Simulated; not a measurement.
1T (CdI2-type) TiSe₂ (undistorted form, which takes a superstructure on cooling)

These are r²SCAN (plane waves, PAW) values and carry that method's errors.

Cell: relaxed at this level.

```
Property                       Result
-------------------------  ----------
interlayer binding energy  6.1 meV/Å²
layer repeat distance         6.317 Å
gap between the layers        3.279 Å
```

Note: the cell comes from a level without a dispersion term, which matters for the spacing of layers, chains or molecules; the cell has widely spaced layers and the level no dispersion term, so their spacing and the moduli can rest on weak binding.

Spin–orbit coupling is not included.

Static lattice: no zero-point or thermal effects.

The program is a code for electronic structure.
